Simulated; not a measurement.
C4H8O can be A, `CC(C)C=O`, or B, `C[C@@H]1O[C@H]1C`.

Computed with an electronic-structure code on PBE0-D4/def2-TZVP structures; ΔE is electronic, products minus reactants. CCSD(T)/CBS is the MP2 limit (def2-TZVPP, def2-QZVPP) plus CCSD(T) − MP2 in def2-TZVPP, frozen cores. Functionals use def2-TZVPP. One conformer a species, not always the lowest.

Which isomer does CCSD(T)/CBS put lower? Give the gap. (An estimate is asked.)

Computed: A, by 18.3 kcal/mol.

Give E(B) − E(A) in kcal/mol with PBE0-D4, HF/def2-TZVPP, r2SCAN-D4, B2PLYP, PBE-D4, CCSD/def2-TZVPP, MP2/def2-TZVPP. (Best estimate.)

Computed: PBE0-D4 15.5, HF/def2-TZVPP 21.8, r2SCAN-D4 16.5, B2PLYP 19.0, PBE-D4 16.0, CCSD/def2-TZVPP 18.8, MP2/def2-TZVPP 17.7. None reverses the order clearly.

Largest T1 diagnostic: 0.012.

In def2-TZVPP, CCSD(T) changes the Hartree–Fock value by −3.0 kcal/mol (the triples alone add −0.0 kcal/mol) and MP2 changes it by −4.0 kcal/mol.

Wall times of runs on species here (13 atoms): PBE-D4/def2-TZVPP single point (2 runs), 2 to 2.4 s each; CCSD(T)/def2-TZVPP single point (2 runs), 1.7 to 3.2 min each. They ran on 4 threads of Arm Neoverse V2 or Intel Xeon Platinum 8375C. The hosts were shared, and the program was a development build.
